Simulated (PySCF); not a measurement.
## Cost of excited-state runs on `C=N/N=C\CC`, C$_{4}$H$_{8}$N$_{2}$

Atom-mapped SMILES (the numbers label the heavy atoms): `[CH2:1]=[N:2]/[N:3]=[CH:4]\[CH2:5][CH3:6]`; H(Xn) means a hydrogen on atom n. Ha(C1) is cis to N3; Hb(C1) is trans to N3.

PySCF with density fitting, on 1 thread of an Arm Neoverse V2, shared host. Command: `OMP_NUM_THREADS=1 python excited_run.py task.json out`

(1) How long does each of these runs take, and how much memory?
- magnetisability and related constants, BP86/6-31++G**; SCF tolerance 1e-06 Eh
- magnetisability and related constants, CAM-B3LYP/6-31++G**; usual settings
- magnetisability and related constants, PBE/pcSseg-1; isotopologues

## Answers

(1) 
```csv
run,level,basis functions,wall time,peak memory (GiB)
magnetisability and related constants,BP86/6-31++G**,156,18 s,0.58
magnetisability and related constants,CAM-B3LYP/6-31++G**,156,18 s,0.79
magnetisability and related constants,PBE/pcSseg-1,142,18 s,0.57
```
Times from a shared host are rough.
